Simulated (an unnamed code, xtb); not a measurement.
C3H8O2: 4 structures ranked

4 gas-phase structures of C3H8O2, from a drawn sample of its isomers (lower ones may exist). Each was relaxed with GFN2-xTB; where two conformers were screened, the lower at r2SCAN-D4/def2-SVP is listed:

A. `COCOC`, a singlet
B. `COCCO`, a singlet
C. `OCCCO`, a singlet
D. `C[C@H](O)CO`, a singlet

Q: Make a reasoned guess at their ranking by r2SCAN-D4/def2-SVP single-point energy.

A: Calculated order at r2SCAN-D4/def2-SVP: D (0.0), C (12.1), B (47.2), A (57.5) kJ/mol.

Energies above the lowest of each column, in kJ/mol; the last columns are at B3LYP/def2-SVP geometries:

| structure | GFN2-xTB | HF/STO-3G | r2SCAN-D4/def2-SVP | B3LYP/def2-SVP | CCSD(T)/def2-SVP + ΔMP2/def2-TZVPP |
| --- | --- | --- | --- | --- | --- |
| D | 0.0 | 31.2 | 0.0 | 0.0 | 0.0 |
| C | 9.3 | 32.0 | 12.1 | 9.6 | 13.7 |
| B | 18.5 | 25.0 | 47.2 | 39.8 | 53.4 |
| A | 4.2 | 0.0 | 57.5 | 49.0 | 72.9 |

CCSD(T)/def2-SVP + ΔMP2/def2-TZVPP puts D lowest; HF/STO-3G picks A. Flexible structures stand in one conformer each, not always the lowest. ΔMP2 is the change of the MP2 energy from the smaller to the larger basis.

Over these structures GFN2-xTB departs from r2SCAN-D4/def2-SVP by 19.8 kJ/mol on average once a common shift is removed. The r2SCAN-D4/def2-SVP energy: about 0.92 s on a shared host (unnamed code).

Hardware for the timed runs behind this: 2 threads of Intel Xeon 6975P-C (Granite Rapids). The machines were shared with other jobs.
